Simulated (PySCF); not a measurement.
Isomers of C3H6O. All species are isolated molecules in the gas phase. One relaxed conformer stands for each flexible species; it need not be the lowest. Strings in code marks are SMILES.

The four lowest singlet excitations (Tamm–Dancoff). Method: M06-2X/def2-TZVP // B3LYP-D3(BJ)/def2-TZVP (PySCF). Excitations are Tamm–Dancoff values on a coarser integration grid. The basis has no diffuse functions, so Rydberg states are missing or too high.

```
state  energy (eV)  wavelength (nm)  oscillator strength
-----  -----------  ---------------  -------------------
S1            4.32              287                0.000
S2            7.74              160                0.030
S3            8.90              139                0.001
S4            8.93              139                0.000
```

Task: Name which member gives these states.
A) `CC(C)=O`
B) `C[C@@H]1CO1`
C) `C1COC1`
D) `C/C=C/O` (C–C–O–H torsion 180°)

Result: A, `CC(C)=O`
